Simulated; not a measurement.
Program: an electronic-structure code.

Input:

```yaml
crystal:
  periodic: [false, false, false]
  atoms:
    - { symbol: "N", position_ang: [-0.549174, 0.605271, -0.219271] }
    - { symbol: Mg, position_ang: [0.671632, -0.748877, 0.241284] }
    - { symbol: F, position_ang: [1.81605, -2.017241, 0.673404] }
    - { symbol: H, position_ang: [-0.555425, 1.561274, 0.122569] }
    - { symbol: H, position_ang: [-1.333283, 0.525974, -0.859385] }
basis:
  gaussian: { orbitals: def2-SVP }
hamiltonian:
  xc: r2scanh
  dispersion: d4
md:
  timestep: 0.5
  n_steps: 25
  ensemble: nve
  temperature: 200.0
  initial_velocities: maxwell_boltzmann
  seed: 58833
  friction: 0.05
  temperature_schedule: [{ n_steps: 10, end_temperature: 100.0 }]
scf:
  lower_state_search: "off"
```

Launched with:

```bash
$ dft run input.yaml --threads 1 --pin off --max-ram 2048MiB --backend cpu --events-out ev --progress --plain --runs-dir out
```

Question: What does the program answer?

Answer: The input was rejected before any iteration.

```
Error: invalid value for `md.friction`: only applies to ensemble: nvt_langevin or npt_langevin — drop it or switch ensemble
```

Run time: the r2SCANh-D4/def2-SVP dynamics run behind this (5 atoms in its input) lasted 0.03 s of wall time on one thread of Arm Neoverse V1. The host was shared, so the time is rough. The program was a development build.
